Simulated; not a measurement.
An input meant for MgF₂⁻ (charge -1, doublet; atoms displaced at random, 0.15 Å in each coordinate; with a point charge).

```yaml
crystal:
  periodic: [false, false, false]
  atoms:
    - {symbol: Mg, position_ang: [-0.646398, -0.190676, -0.392472]}
    - {symbol: F, position_ang: [1.342046, -0.196894, -1.100137]}
    - {symbol: F, position_ang: [-0.596398, -0.140676, -0.342472]}
basis:
  gaussian: {orbitals: ANO-RCC-VTZP, point_charges: [{charge: 2.00, position_ang: [4.438, 0.142, -0.149]}]}
total_charge: -1
magnetization: {spin_polarized: true, initial_magnetization: 1}
hamiltonian: {xc: {name: BHLYP}, dispersion: d3bj}
scf: {omitted_lower_state_checks: [starts]}
output: {forces: true}
```

```sh
$ dft run in.yaml --threads 4 --pin off --events-out ev --progress --plain --max-ram 3916MiB
```

Shortened log:

```
Functional definition: BHLYP
626 factors; integrals over basis functions are off by at most 6.1e-4 eV
mean field evaluation 1: about -244.2670 eV, gradient 9.1e1 eV
mean field evaluation 2: about 474.9008 eV, gradient 4.1e2 eV
mean field evaluation 4: about -267.9921 eV, gradient 7.8e1 eV
mean field evaluation 8: about -288.8436 eV, gradient 1.0e1 eV
mean field evaluation 16: about -291.5286 eV, gradient 1.1e0 eV
mean field evaluation 32: about -291.5903 eV, gradient 5.4e-6 eV
a density is far from that of the atoms, so the factors are made again for it
813 factors; integrals over basis functions are off by at most 4.3e-4 eV
mean field -291.59024164 eV, -10.7157437334 hartree, gradient 5.8e-6 eV, S^2 1.362580; 0 other end points of the search recorded, 0 dependent functions left out
reference -291.59034807 eV, -10.7157476445 hartree; 16, 15 occupied and 78, 79 virtual orbitals, 813 factors
Total energy: -291.62658341 eV, -10.7170792689 hartree
Relativity: scalar
Atom 0 at    -0.646398    -0.190676    -0.392472 Å, force -105250.312606 -105237.197413 -105233.970426 eV/Å
Atom 1 at     1.342046    -0.196894    -1.100137 Å, force     2.422347     0.452231     0.835108 eV/Å
Atom 2 at    -0.596398    -0.140676    -0.342472 Å, force 105251.487001 105237.018056 105233.797344 eV/Å
Dipole moment:    -2.912719    -0.339231    -0.273631 e Å
Checks for a lower state left out: starts
```

In this input one atom was put on top of another. Self-consistency was reached. The result belongs to that input, not to the species as meant.

DK, ANO-RCC and x2c sets are all-electron and run with scalar relativity unless a key says otherwise. The highest occupied level of an anion often lies above zero with these methods, and sets without diffuse functions describe the outer electron poorly. The charge -1 doublet is spin-contaminated (final ⟨S²⟩ up to 1.36, 0.75 for a pure state).

The calculation behind this (3 atoms in its input) needed 14 s of wall time on 4 threads of AMD EPYC 7B13. The host was shared, and the program was a development build.
